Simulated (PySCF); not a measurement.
PySCF input:

```python
from pyscf import gto, scf, dft

mol = gto.M(
    atom='''
    O    -0.00000000   -0.00000000   -1.69736936
    C    -0.00000000   -0.00000000   -0.56804329
    S     0.00000000    0.00000000    1.06170091
    ''',
    basis='def2-tzvpd',
    charge=1,
    spin=1,
    symmetry='C2v',
    verbose=4,
)

mf = dft.UKS(mol, xc='m06l').density_fit(auxbasis='def2-universal-jkfit')
mf.grids.level = 4
mf.conv_tol = 1e-9
mf.max_cycle = 100
mf.max_memory = 1500
mf.kernel()
if not mf.converged:
    mf = mf.newton()
    mf.kernel(mf.make_rdm1())
mf.analyze()
```

### Question
What final total energy does it print?

### Answer
-511.18218 Eh (M06-L/def2-TZVPD).
